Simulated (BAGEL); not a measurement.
**S2 (sulfur dimer): levels of theory compared**

We compute a comparison of 4 runs (UHF/STO-3G, UHF/3-21G, UHF/def2-SVP, ROHF/aug-cc-pVDZ) of S2 (sulfur dimer). 

The calculation is run with BAGEL 1.2.2.

4 further runs of the same task are left out: 2 that didn't finish, 2 set aside as unsound or not needed.

## (1) The system as given

S2 has 2 atoms, charge 0, and is taken as a triplet. As SMILES, `S=S`. The bond length is the measured one.

Bond lengths: S1–S2 1.889 Å.

## (2) A single-point energy at UHF/STO-3G (density fitting with qzvpp-jkfit) (run 1)

The input, input.json:

```json
{ "bagel": [

{
  "title": "molecule",
  "basis": "sto-3g",
  "df_basis": "qzvpp-jkfit",
  "geometry": [
    { "atom": "S", "xyz": [  0.00000000,  0.00000000,  0.00000000 ] },
    { "atom": "S", "xyz": [  0.00000000,  0.00000000,  3.57007059 ] }
  ]
},
{ "title": "uhf", "nopen": 2 },
{ "title": "print", "file": "orbitals.molden", "orbitals": true }

]}
```

Started as:

```console
$ BAGEL_NUM_THREADS=1 BAGEL input.json > input.out
```

Standard output:

```text
* using 1 threads per process

  ===============================================================
  ===============================================================

  *** Geometry ***

  { "atom" : "S", "xyz" : [      0.000000,      0.000000,      0.000000 ] },
  { "atom" : "S", "xyz" : [      0.000000,      0.000000,      3.570071 ] },

  Number of auxiliary basis functions:      256

  Since a DF basis is specified, we compute 2- and 3-index integrals:
    o Being stored without compression. Storage requirement is 0.001 GB

  Number of basis functions:       18
  Number of electrons      :       32

    * METHOD: MOLECULE                             0.03

  *** Open-shell HF ***

  === Nuclear Repulsion ===
    71.7072655978

      * DIIS with orbital gradients will be used.

  === UHF iteration (sto-3g) ===
      0       -786.31659989          0.00777560           0.00
      1       -786.31982214          0.00120377           0.00
      2       -786.32004690          0.00022666           0.00
      3       -786.32007402          0.00000318           0.00
      4       -786.32007555          0.00000106           0.00
      5       -786.32007578          0.00000003           0.00
      6       -786.32007578          0.00000000           0.00
    * SCF iteration converged.

    * S^2 (UHF) is 2.0032

    * Permanent dipole moment:
           (   -0.000000,     0.000000,     0.000000) a.u.

    * METHOD: UHF                                  0.04

    * METHOD: PRINT                                0.00

  ===============================================================
```

Run time: 0.44 s. Hardware: 1 thread of Intel Xeon 6975P-C (Granite Rapids), shared host; peak memory 0.08 GiB.

## (3) A single-point energy at UHF/3-21G (density fitting with qzvpp-jkfit) (run 2)

Changes to input.json since step 2:

```diff
@@ -4,4 +4,5 @@
   "title": "molecule",
-  "basis": "sto-3g",
+  "basis": "3-21g",
   "df_basis": "qzvpp-jkfit",
+  "angstrom": false,
   "geometry": [
```

Started as:

```console
$ BAGEL_NUM_THREADS=1 BAGEL input.json > input.out
```

Standard output:

```text
* using 1 threads per process

  ===============================================================
  ===============================================================

  *** Geometry ***

  { "atom" : "S", "xyz" : [      0.000000,      0.000000,      0.000000 ] },
  { "atom" : "S", "xyz" : [      0.000000,      0.000000,      3.570071 ] },

  Number of auxiliary basis functions:      256

  Since a DF basis is specified, we compute 2- and 3-index integrals:
    o Being stored without compression. Storage requirement is 0.001 GB

  Number of basis functions:       26
  Number of electrons      :       32

    * METHOD: MOLECULE                             0.03

  *** Open-shell HF ***

  === Nuclear Repulsion ===
    71.7072655978

      * DIIS with orbital gradients will be used.

  === UHF iteration (3-21g) ===
      0       -791.07918585          0.01165847           0.01
      1       -791.09165264          0.00171220           0.01
      2       -791.09290748          0.00046166           0.01
      3       -791.09314153          0.00018392           0.01
      4       -791.09319547          0.00004665           0.01
      5       -791.09319956          0.00000531           0.01
      6       -791.09319960          0.00000036           0.01
      7       -791.09319960          0.00000004           0.01
      8       -791.09319960          0.00000001           0.01
    * SCF iteration converged.

    * S^2 (UHF) is 2.0161

    * Permanent dipole moment:
           (   -0.000000,     0.000000,     0.000000) a.u.

    * METHOD: UHF                                  0.08

    * METHOD: PRINT                                0.00

  ===============================================================
```

It took 0.48 s on 1 thread of Intel Xeon 6975P-C (Granite Rapids), shared host; peak memory 0.08 GiB.

Run 3 isn't shown in full; the table further down has it.

## (4) The energy at ROHF/aug-cc-pVDZ (DKH2, density fitting with AutoAux) (run 4)

The input, calc.json:

```json
{ "bagel": [

{
  "title": "molecule",
  "basis": "aug-cc-pvdz.json",
  "df_basis": "aug-cc-pvdz-autoaux.json",
  "angstrom": true,
  "dkh": true,
  "geometry": [
    { "atom": "S", "xyz": [    0.000000,    0.000000,    0.000000 ] },
    { "atom": "S", "xyz": [    0.000000,    0.000000,    1.889200 ] }
  ]
},
{ "title": "rohf", "nopen": 2, "diis_start": 2, "dma": 2 },
{ "title": "print", "file": "orbitals.molden", "orbitals": true }

]}
```

The basis set aug-cc-pVDZ is read from a file made from the Basis Set Exchange's data (not shown).

Started as:

```console
$ BAGEL_NUM_THREADS=1 BAGEL calc.json > calc.out
```

Standard output:

```text
* using 1 threads per process

  ===============================================================
  ===============================================================

  *** Geometry ***

  { "atom" : "S", "xyz" : [      0.000000,      0.000000,      0.000000 ] },
  { "atom" : "S", "xyz" : [      0.000000,      0.000000,      3.570071 ] },

  Number of auxiliary basis functions:      368

  Since a DF basis is specified, we compute 2- and 3-index integrals:
    o Being stored without compression. Storage requirement is 0.009 GB

  Number of basis functions:       54
  Number of electrons      :       32

    * METHOD: MOLECULE                             0.05

  *** Open-shell HF ***

  === Nuclear Repulsion ===
    71.7072654730

      * DIIS with orbital gradients will be used.

  === ROHF iteration (aug-cc-pvdz.json) ===
      0       -796.90410527          0.00754889           0.03
      1       -796.91205215          0.00256018           0.03
      2       -796.91275997          0.00083822           0.04
      3       -796.91285473          0.00031453           0.04
      4       -796.91286628          0.00005129           0.04
      5       -796.91286945          0.00001197           0.04
      6       -796.91286934          0.00000104           0.04
      7       -796.91286953          0.00000009           0.04
      8       -796.91286955          0.00000002           0.04
      9       -796.91286955          0.00000000           0.04
    * SCF iteration converged.

    * S^2 (ROHF) is 2.0000

    * Permanent dipole moment:
           (    0.000000,    -0.000000,    -0.000000) a.u.

    * METHOD: ROHF                                 0.48

    * METHOD: PRINT                                0.00

  ===============================================================
```

Wall time 0.89 s (1 thread of Intel Xeon 6975P-C (Granite Rapids), shared host); peak memory 0.14 GiB.

## (5) The series

```tsv
run	level	integral approximation	diis start	energy (Eh)	dipole moment (D)	⟨S²⟩	wall time
1	UHF/STO-3G (density fitting with qzvpp-jkfit)	qzvpp-jkfit	–	-786.320076	0.00	2.003	0.44 s
2	UHF/3-21G (density fitting with qzvpp-jkfit)	qzvpp-jkfit	–	-791.093200	0.00	2.016	0.48 s
3	UHF/def2-SVP (density fitting with qzvpp-jkfit)	qzvpp-jkfit	–	-794.801290	0.00	2.026	0.54 s
4	ROHF/aug-cc-pVDZ (DKH2, density fitting with AutoAux)	AutoAux	2	-796.912870	0.00	2.000	0.89 s
```

## (6) Results

```
            quantity          value
 run 4: total energy  -796.91287 Eh
run 4: dipole moment         0.00 D
         run 4: ⟨S²⟩          2.000
```

**Reading.** Some runs of one species differ in core potentials or relativity; totals across that change don't compare. In run 1 the basis is minimal, so the values are rough. All runs together took 2.4 s, the longest 0.89 s.
